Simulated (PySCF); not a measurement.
**Electronic absorption of N-methylacrylamide**

N-methylacrylamide, C4H7NO.
Structure used (GFN2-xTB), in Å, numbered top down from 1:
```
atom  x, y, z in Å
C1     2.3869    0.3192    1.0186
C2     1.4847    0.2406    0.0528
C3     0.0553   -0.0166    0.3662
O4    -0.3674   -0.1664    1.4960
N5    -0.7451   -0.0691   -0.7286
C6    -2.1628   -0.3101   -0.6421
H7     2.0803    0.1945    2.0444
H8     3.4303    0.5038    0.8286
H9     1.7497    0.3609   -0.9891
H10   -0.3485    0.0605   -1.6451
H11   -2.7257    0.5270   -1.0609
H12   -2.4075   -0.4181    0.4137
H13   -2.4345   -1.2257   -1.1722
```

Level of theory: TDDFT CAM-B3LYP/def2-SVPD, vertical, gas phase, core orbitals frozen in the response in PySCF.

| state | E (eV) | E (kJ/mol) | λ (nm) | f | symmetry | main configurations (H = HOMO, L = LUMO) |
| --- | --- | --- | --- | --- | --- | --- |
| S1 | 4.95 | 478 | 250.5 | 0.0000 | – | H-1→L (94%) |
| S2 | 6.07 | 586 | 204.3 | 0.097 | A′ | H→L (94%) |
| S3 | 6.66 | 643 | 186.1 | 0.459 | A′ | H-2→L (92%) |
| S4 | 6.72 | 648 | 184.5 | 0.0004 | – | H→L+1 (92%) |
| S5 | 7.37 | 712 | 168.1 | 0.023 | A′ | H-1→L+1 (90%) |
| S6 | 7.65 | 738 | 162.0 | 0.0093 | A″ | H-2→L+1 (62%), H-2→L+2 (18%), H→L+2 (11%) |
| S7 | 7.81 | 753 | 158.8 | 0.0022 | A″ | H-3→L (73%), H-1→L+6 (13%) |
| S8 | 7.85 | 757 | 157.9 | 0.043 | A″ | H→L+2 (48%), H→L+3 (27%), H-2→L+1 (11%) |

Triplets (Tamm–Dancoff): T1 4.01 eV, H-2→L (92%); T2 4.60 eV, H-1→L (91%); T3 4.70 eV, H→L (85%).

The lowest singlet comes at 250 nm (478 kJ/mol) in the ultraviolet; it is dark (f under 0.0005); its leading configuration is HOMO-1→LUMO (94%). The strongest level in the table is S3 at 6.66 eV (186 nm, f = 0.459). Löwdin shares by element: HOMO nitrogen 45%, oxygen 25%, carbon 17% or more; LUMO carbon 68% or more, oxygen 9% (atoms not listed hold the other 23%). Weighted by f, the mean energy of these states is 6.70 eV. The listed states span 2.90 eV, and the widest gap between neighbours is 1.12 eV (S1 to S2). Orbital energies (eV): HOMO-3 -12.07, HOMO-2 -9.42, HOMO-1 -8.95, HOMO -8.83, LUMO 0.09, LUMO+1 1.15, LUMO+2 1.89. Symmetry labels in Cs follow from the direction of the transition dipole and are given only for states with f of 0.002 or more. Singlets were solved by full linear response, triplets in the Tamm–Dancoff approximation.

One conformer stands for the species.

Timing: the TDDFT CAM-B3LYP/def2-SVPD run behind this (13 atoms in its input) took 19 s (wall time) on one thread (processor not recorded).
